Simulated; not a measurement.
Stretching the C1–H2 bond in CH (multiplicity 2 held). Energies count from the point at 1.124 Å.


R- and RO- levels are restricted; in cc, def2 and unpolarised 6-31G sets they are followed outwards from rest. Unrestricted levels (U-) break spin symmetry where that is lower. Full CI gives the lowest state of the spin. Levels need not reach the same state.

Cores are frozen in the correlated methods.

Programs: an electronic-structure code.

The comparison value is 341.4 kJ/mol (FCI/cc-pVTZ). Full CI is exact for the correlated electrons in its own basis alone.

Question: Order these levels by the size of their error in the energy at R = 4.494 Å, against full CI in the same basis, smallest first: U-HF/cc-pVTZ, RO-MP2/cc-pVTZ, RO-SCS-MP2/cc-pVTZ, U-MP2/cc-pVTZ, RO-HF/cc-pVTZ. Give each level's value less the comparison value.

Answer: U-MP2/cc-pVTZ (-28.2 kJ/mol), RO-SCS-MP2/cc-pVTZ (66.9 kJ/mol), U-HF/cc-pVTZ (-96.4 kJ/mol), RO-MP2/cc-pVTZ (132.3 kJ/mol), RO-HF/cc-pVTZ (456.1 kJ/mol)

Doubts at one or more of the structures used: a spin-contaminated determinant (U-HF/cc-pVTZ, U-MP2/cc-pVTZ); a restricted determinant that unrestricted orbitals would lower (RO-MP2/cc-pVTZ, RO-SCS-MP2/cc-pVTZ, RO-HF/cc-pVTZ).
